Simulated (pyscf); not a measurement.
Thermochemistry of product channels of hydrogen cyanide (HC≡N) + acetylene (HC≡CH) on the singlet surface, in kJ/mol, from CCSD(T)/def2-TZVPP + ΔMP2(QZVPP) energies (ideal gas, 1 atm, RRHO with modes under 100 cm⁻¹ raised to 100, one conformer, R ln 2 for rigid chiral ones). Optimised with ωB97X-D3(BJ)/def2-SVP in PySCF. MP2 and CC: frozen core, UHF for open shells. ΔMP2 is the change of the MP2 total energy from the triple- to the quadruple-zeta basis.

| products | ΔE | ΔH(298 K) | ΔG(600 K) | ΔG(1200 K) |
|---|---|---|---|---|
| cyclic C₃H₃N (SMILES C1=CN=C1) | +90.3 | +100.8 | +186.2 | +274.9 |
| hydrogen isocyanide (C⁻≡NH⁺) + :C=CH₂ [singlet] | +248.9 | +240.3 | +224.2 | +207.5 |
| HC≡C–CH=NH | -43.3 | -30.4 | +46.3 | +125.0 |

These are energies of the channels, which say nothing of barriers. cyclic C₃H₃N (SMILES C1=CN=C1) lies 281.8 kJ/mol over its isomer H₂C=CH–C≡N, and others may lie lower still (electronic energy, ωB97M-D3(BJ)). HC≡C–CH=NH lies 143.4 kJ/mol over its isomer H₂C=CH–C≡N, and others may lie lower still (electronic energy, ωB97M-D3(BJ)). The CCSD(T) − MP2 part came from the unnamed code, without density fitting, on the same reference.
